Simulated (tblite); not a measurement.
Task: Give a GFN2-xTB geometry of `CC1=CN=NN1`.

Result: 
```
atom  x, y, z in Å
C1    -1.4261    0.0960   -0.4275
C2    -0.0076    0.0472   -0.0047
C3     0.9223    1.0226    0.2858
N4     2.0799    0.4219    0.6240
N5     1.9350   -0.8425    0.5648
N6     0.6840   -1.1049    0.1876
H7    -1.7480    1.1302   -0.5102
H8    -1.5563   -0.3904   -1.3943
H9    -2.0607   -0.4119    0.2987
H10    0.8238    2.0878    0.2700
H11    0.3592   -2.0532    0.0800
```

Any rigid rotation of these coordinates is as good. Atoms count from 1 in this order. N4 (pyridine-type nitrogen) is bent (angle 109.5°). N6 (pyrrole-type nitrogen) is planar (angles 128.3°, 121.2° and 110.6°, sum 360.0°, 0.00 Å off the plane of its three neighbours). The C–C distances run from 1.379 Å (C2–C3, aromatic) to 1.481 Å (C1–C2, drawn single), a spread of 0.102 Å. The 6 heavy atoms lie in one plane (0.000 Å rms).

Bonds between heavy atoms (Å): C1–C2 1.481, C2–C3 1.379, C3–N4 1.347, N4–N5 1.274, N5–N6 1.333, C2–N6 1.357.

Structure optimised with GFN2-xTB, isolated species.

Point group: Cs (tolerance 0.08 Å). Its GFN2-xTB frequencies are all real (lowest 66 cm⁻¹).

Hardware: one thread, AMD EPYC 9R14 (x86_64), shared host. Cost: under 0.1 s. That covers the optimisation of the geometry.

These are computed values.
